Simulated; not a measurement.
Nudged elastic band run: CH4BS

The input (input.yaml):

```yaml
crystal:
  periodic: [false, false, false]
  atoms:
    - { symbol: C, position_ang: [-0.707959, 0.431023, -0.590611] }
    - { symbol: B, position_ang: [0.133183, 0.249262, 0.664438] }
    - { symbol: S, position_ang: [1.38281, -1.032845, 0.833496] }
    - { symbol: H, position_ang: [-0.611367, -0.205443, -1.478192] }
    - { symbol: H, position_ang: [-1.465704, 1.217185, -0.678018] }
    - { symbol: H, position_ang: [0.019682, 0.954512, 1.635541] }
    - { symbol: H, position_ang: [1.249346, -1.613705, -0.386654] }
magnetization:
  spin_polarized: true
  initial_magnetization: 1
basis:
  gaussian: { orbitals: cc-pVDZ }
hamiltonian:
  xc: pbe0
neb:
  order_check: false
  images: 7
  f_tol: 0.03
  max_iterations: 60
  final_atoms:
    - { symbol: C, position_ang: [-0.88012018, 0.62884051, -0.86767134] }
    - { symbol: B, position_ang: [-0.01535447, 0.84989667, 0.23182133] }
    - { symbol: S, position_ang: [1.33689199, -0.29371423, 0.86183169] }
    - { symbol: H, position_ang: [-0.91441864, -0.32459739, -1.41192789] }
    - { symbol: H, position_ang: [-1.57034701, 1.38937082, -1.24652825] }
    - { symbol: H, position_ang: [0.8675113, -0.67496937, 2.08319299] }
    - { symbol: H, position_ang: [1.17582802, -1.57483802, 0.34928147] }
  initial_path:
    images:
      - { positions_ang: [[-0.707959, 0.431023, -0.590611], [0.133183, 0.249262, 0.664438], [1.38281, -1.032845, 0.833496], [-0.611367, -0.205443, -1.478192], [-1.465704, 1.217185, -0.678018], [0.019682, 0.954512, 1.635541], [1.249346, -1.613705, -0.386654]] }
      - { positions_ang: [[-0.72968395, 0.43271406, -0.6285577], [0.07397233, 0.30090191, 0.64135417], [1.33276668, -0.96377858, 0.8565966], [-0.60416813, -0.22150053, -1.49147454], [-1.49210494, 1.19742566, -0.75991458], [0.19421287, 0.81785666, 1.73010776], [1.22499613, -1.56363018, -0.34811172]] }
      - { positions_ang: [[-0.75140889, 0.43440512, -0.66650441], [0.01476166, 0.35254182, 0.61827035], [1.28272336, -0.89471216, 0.8796972], [-0.59696926, -0.23755806, -1.50475707], [-1.51850587, 1.17766633, -0.84181116], [0.36874374, 0.68120131, 1.82467453], [1.20064627, -1.51355536, -0.30956944]] }
      - { positions_ang: [[-0.77313384, 0.43609618, -0.70445111], [-0.04444901, 0.40418173, 0.59518652], [1.23268004, -0.82564574, 0.9027978], [-0.58977039, -0.25361559, -1.51803961], [-1.54490681, 1.15790699, -0.92370773], [0.54327461, 0.54454597, 1.91924129], [1.1762964, -1.46348053, -0.27102716]] }
      - { positions_ang: [[-0.79485878, 0.43778724, -0.74239782], [-0.10365968, 0.45582163, 0.5721027], [1.18263671, -0.75657932, 0.92589841], [-0.58257152, -0.26967312, -1.53132214], [-1.57130774, 1.13814766, -1.00560431], [0.71780548, 0.40789063, 2.01380805], [1.15194653, -1.41340571, -0.23248489]] }
      - { positions_ang: [[-0.81617413, 0.48555056, -0.7737162], [-0.08158338, 0.55434039, 0.48703236], [1.22120053, -0.64086305, 0.90988173], [-0.6655333, -0.28340419, -1.50147358], [-1.57106756, 1.20095345, -1.0658353], [0.75523194, 0.13717563, 2.03115428], [1.1579169, -1.45376379, -0.0870433]] }
      - { positions_ang: [[-0.83748948, 0.53331388, -0.80503458], [-0.05950708, 0.65285915, 0.40196202], [1.25976435, -0.52514678, 0.89386505], [-0.74849508, -0.29713525, -1.47162502], [-1.57082738, 1.26375924, -1.12606628], [0.79265839, -0.13353937, 2.04850052], [1.16388728, -1.49412186, 0.05839829]] }
      - { positions_ang: [[-0.85880483, 0.58107719, -0.83635296], [-0.03743077, 0.75137791, 0.31689167], [1.29832817, -0.4094305, 0.87784837], [-0.83145686, -0.31086632, -1.44177646], [-1.57058719, 1.32656503, -1.18629727], [0.83008485, -0.40425437, 2.06584675], [1.16985765, -1.53447994, 0.20383988]] }
      - { positions_ang: [[-0.88012018, 0.62884051, -0.86767134], [-0.01535447, 0.84989667, 0.23182133], [1.33689199, -0.29371423, 0.86183169], [-0.91441864, -0.32459739, -1.41192789], [-1.57034701, 1.38937082, -1.24652825], [0.8675113, -0.67496937, 2.08319299], [1.17582802, -1.57483802, 0.34928147]] }
```

Launched with:

```bash
$ dft run input.yaml --threads 2 --pin off --max-ram 3072MiB --backend cpu --events-out ev --progress --plain --runs-dir out
```

Output, in part (warnings, iteration lines, the closing report on the highest movable image, with atoms numbered from 0):

```
NEB end point (image 0): max|allowed force component| = 3.310e-3 eV/Å (the criterion of neb.relax_end_points is 1.000e-2)
NEB end point (image 8): max|allowed force component| = 1.677e-2 eV/Å (the criterion of neb.relax_end_points is 1.000e-2)
NEB iter   1: max|band force component| = 3.700e0 eV/Å  barrier→ = 5.2453 eV  barrier← = 2.2935 eV  Δτ_max = 0.1975 Å  (520 SCF iters)
NEB iter   2: max|band force component| = 2.292e0 eV/Å  barrier→ = 4.3656 eV  barrier← = 1.4138 eV  Δτ_max = 0.1959 Å  (261 SCF iters)
NEB iter   3: max|band force component| = 2.425e0 eV/Å  barrier→ = 3.7279 eV  barrier← = 0.7761 eV  Δτ_max = 0.2000 Å  (251 SCF iters)
NEB iter   4: max|band force component| = 2.257e0 eV/Å  barrier→ = 3.5491 eV  barrier← = 0.5973 eV  Δτ_max = 0.2000 Å  (258 SCF iters)
NEB iter   5: max|band force component| = 2.195e0 eV/Å  barrier→ = 3.4370 eV  barrier← = 0.4852 eV  Δτ_max = 0.1605 Å  (264 SCF iters)
NEB iter   6: max|band force component| = 1.656e0 eV/Å  barrier→ = 3.4859 eV  barrier← = 0.5341 eV  Δτ_max = 0.1879 Å  (284 SCF iters)
NEB iter   7: max|band force component| = 1.165e0 eV/Å  barrier→ = 3.4386 eV  barrier← = 0.4868 eV  Δτ_max = 0.1012 Å  (254 SCF iters)
NEB iter   8: max|band force component| = 6.253e-1 eV/Å  barrier→ = 3.3708 eV  barrier← = 0.4190 eV  Δτ_max = 0.1002 Å  (255 SCF iters)
NEB iter   9: max|band force component| = 7.229e-1 eV/Å  barrier→ = 3.3955 eV  barrier← = 0.4437 eV  Δτ_max = 0.0500 Å  (252 SCF iters)
NEB iter  10: max|band force component| = 4.890e-1 eV/Å  barrier→ = 3.3847 eV  barrier← = 0.4329 eV  CI = image 6  Δτ_max = 0.0999 Å  (252 SCF iters)
NEB iter  11: max|band force component| = 9.052e-1 eV/Å  barrier→ = 3.5107 eV  barrier← = 0.5589 eV  CI = image 6  Δτ_max = 0.1002 Å  (251 SCF iters)
NEB iter  12: max|band force component| = 8.021e-1 eV/Å  barrier→ = 3.5265 eV  barrier← = 0.5748 eV  CI = image 6  Δτ_max = 0.0996 Å  (248 SCF iters)
NEB iter  13: max|band force component| = 6.179e-1 eV/Å  barrier→ = 3.5217 eV  barrier← = 0.5699 eV  CI = image 6  Δτ_max = 0.0789 Å  (251 SCF iters)
NEB iter  14: max|band force component| = 8.126e-1 eV/Å  barrier→ = 3.5165 eV  barrier← = 0.5647 eV  CI = image 6  Δτ_max = 0.0386 Å  (249 SCF iters)
NEB iter  15: max|band force component| = 5.615e-1 eV/Å  barrier→ = 3.5082 eV  barrier← = 0.5564 eV  CI = image 6  Δτ_max = 0.0389 Å  (241 SCF iters)
NEB iter  16: max|band force component| = 3.322e-1 eV/Å  barrier→ = 3.5041 eV  barrier← = 0.5523 eV  CI = image 6  Δτ_max = 0.0388 Å  (255 SCF iters)
NEB iter  17: max|band force component| = 2.397e-1 eV/Å  barrier→ = 3.4979 eV  barrier← = 0.5461 eV  CI = image 6  Δτ_max = 0.0388 Å  (245 SCF iters)
NEB iter  18: max|band force component| = 1.469e-1 eV/Å  barrier→ = 3.4919 eV  barrier← = 0.5401 eV  CI = image 6  Δτ_max = 0.0784 Å  (247 SCF iters)
NEB iter  19: max|band force component| = 5.516e-1 eV/Å  barrier→ = 3.4834 eV  barrier← = 0.5316 eV  CI = image 6  Δτ_max = 0.0389 Å  (250 SCF iters)
NEB iter  20: max|band force component| = 3.422e-1 eV/Å  barrier→ = 3.4771 eV  barrier← = 0.5253 eV  CI = image 6  Δτ_max = 0.0390 Å  (255 SCF iters)
NEB iter  21: max|band force component| = 1.272e-1 eV/Å  barrier→ = 3.4736 eV  barrier← = 0.5218 eV  CI = image 6  Δτ_max = 0.0768 Å  (245 SCF iters)
NEB iter  22: max|band force component| = 5.814e-1 eV/Å  barrier→ = 3.4696 eV  barrier← = 0.5178 eV  CI = image 6  Δτ_max = 0.0387 Å  (247 SCF iters)
NEB iter  23: max|band force component| = 1.457e-1 eV/Å  barrier→ = 3.4673 eV  barrier← = 0.5155 eV  CI = image 6  Δτ_max = 0.0769 Å  (236 SCF iters)
NEB iter  24: max|band force component| = 1.121e-1 eV/Å  barrier→ = 3.4661 eV  barrier← = 0.5143 eV  CI = image 6  Δτ_max = 0.0524 Å  (242 SCF iters)
NEB iter  25: max|band force component| = 8.446e-2 eV/Å  barrier→ = 3.4658 eV  barrier← = 0.5140 eV  CI = image 6  Δτ_max = 0.0232 Å  (242 SCF iters)
NEB iter  26: max|band force component| = 5.565e-2 eV/Å  barrier→ = 3.4656 eV  barrier← = 0.5138 eV  CI = image 6  Δτ_max = 0.0221 Å  (220 SCF iters)
NEB iter  27: max|band force component| = 3.184e-2 eV/Å  barrier→ = 3.4654 eV  barrier← = 0.5136 eV  CI = image 6  Δτ_max = 0.0116 Å  (211 SCF iters)
NEB iter  28: max|band force component| = 2.847e-2 eV/Å  barrier→ = 3.4654 eV  barrier← = 0.5136 eV  CI = image 6  Δτ_max = 0.0000 Å  (445 SCF iters)
Total energy: -12603.68089153 eV, -463.1767296821 hartree
Atom 0 at    -0.905133     0.625705    -0.846972 Å, force     0.020578    -0.011751    -0.003102 eV/Å
Atom 1 at    -0.369553     0.126634     0.363747 Å, force    -0.018094     0.006029    -0.003174 eV/Å
Atom 2 at     1.495817    -0.644646     0.518226 Å, force     0.005227    -0.001969     0.004302 eV/Å
Atom 3 at    -0.416491     0.472416    -1.816888 Å, force    -0.008675     0.005616     0.004357 eV/Å
Atom 4 at    -1.857328     1.164258    -0.883256 Å, force    -0.000824     0.000915     0.002975 eV/Å
Atom 5 at     0.887808     0.087423     1.569978 Å, force     0.002089    -0.000416    -0.004707 eV/Å
Atom 6 at     1.164869    -1.831801     1.095165 Å, force    -0.000301     0.001576    -0.000651 eV/Å
Dipole moment:     0.545366    -0.393923     0.301742 e Å
```

It converged. The profile has 2 maxima (images 2, 6) with wells between them (image 4): this band takes more than one step, which may be the mechanism or a detour left from its start path. Neighbouring images differ by up to 1.8 eV, so the band resolves the path poorly. A vibrational analysis at the climbing image gives one clearly imaginary mode, 1027i cm⁻¹: a first-order saddle point.

Final band (atoms are numbered from 1 in the order of the input):

```
image  path coordinate (Å)  energy (eV)  B2–H6 (Å)  S3–H6 (Å)
    0                 0.00         0.00       1.21       2.54
    1                 0.70         0.17       1.21       2.52
    2                 1.40         0.68       1.21       2.64
    3                 2.10         0.46       1.21       2.69
    4                 2.79         0.13       1.20       2.52
    5                 3.49         1.69       1.25       2.06
    6                 4.19         3.47       1.74       1.42
    7                 5.44         3.02       2.63       1.36
    8                 6.68         2.95       2.56       1.36
```

Time of the run: 2.1 min on 2 threads of AMD EPYC 9B45 (Zen 5), with other jobs on the host, peak memory 0.18 GiB.
